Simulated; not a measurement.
An input meant for BH2Et (C2H7B) (charge 0, singlet).

```yaml
crystal:
  periodic: [false, false, false]
  atoms:
    - {symbol: B, position_ang: [0.599331, 1.123533, 0.538729]}
    - {symbol: H, position_ang: [1.804406, 1.132859, 0.506281]}
    - {symbol: H, position_ang: [0.014632, 2.161770, 0.355638]}
    - {symbol: C, position_ang: [-0.180237, -0.216307, 0.666867]}
    - {symbol: C, position_ang: [-0.321964, -0.679880, -0.814665]}
    - {symbol: H, position_ang: [-1.187476, -0.109023, 1.096789]}
    - {symbol: H, position_ang: [0.358182, -0.996433, 1.226010]}
    - {symbol: H, position_ang: [-0.870989, -1.631150, -0.864372]}
    - {symbol: H, position_ang: [-0.873966, 0.052650, -1.422305]}
    - {symbol: H, position_ang: [0.658080, -0.838019, -1.288962]}
basis:
  gaussian: {orbitals: aug-cc-pVDZ}
magnetization: {spin_polarized: true, initial_magnetization: 1}
hamiltonian: {xc: {name: r2SCAN50}, dispersion: d3bj, pseudopotentials: {relativity: none}}
scf: {omitted_lower_state_checks: [starts]}
output: {forces: true}
```

```sh
$ dft run in.yaml --threads 4 --pin off --events-out ev --progress --plain --max-ram 3916MiB
```

Task: Predict how the program answers.

Result: The input was rejected before any iteration. The number of unpaired electrons doesn't fit the electron count.
```
Error: a molecule whose nuclei and cores have a total charge of 24 cannot have a net charge of 0 together with 1 unpaired electrons
```

Timing: the run behind this (10 atoms in its input) lasted 0.05 s of wall time on 4 threads of Arm Neoverse V2. The host was shared, and the program was a development build.
